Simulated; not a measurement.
Final energies of CH2O (C=O) in kcal/mol relative to the state "singlet", each level at its own relaxed geometry (unnamed code in def2-TZVP; correlated levels with the program's default frozen cores; open shells unrestricted; singlets unrestricted at r2SCANh, unrestricted at CAM-B3LYP, restricted at MP2, restricted at CCSD(T)). These are local relaxations, not a global search.

The multiplicity alone is fixed; the levels may sit in different spatial states of the open shells.

CCSD(T) started from a stationary point reached with r2SCANh/def2-TZVP; MP2 started from a stationary point reached with r2SCANh/def2-TZVP, and so inherits that basin.

The structure taken as zero, at frozen-core CCSD(T)/def2-TZVP:

```xyz
4

C     -0.0106     0.0012     0.0000
O      1.1914    -0.1321    -0.0008
H     -0.6939    -0.8681     0.0037
H     -0.4869     0.9990    -0.0030
```
Charge 0, spin multiplicity 1.

```json
[
 {"state": "singlet", "ends at CCSD(T) as": "bonds of the start (C2v)", "r2SCANh": "0.0", "CAM-B3LYP": "0.0", "MP2": "0.0", "CCSD(T)": "0.0"},
 {"state": "triplet", "ends at CCSD(T) as": "bonds of the start (Cs)", "r2SCANh": "62.2", "CAM-B3LYP": "67.8", "MP2": "82.3", "CCSD(T)": "___"}
]
```

Estimate the withheld CCSD(T) energies.


- triplet, CCSD(T): 73.3
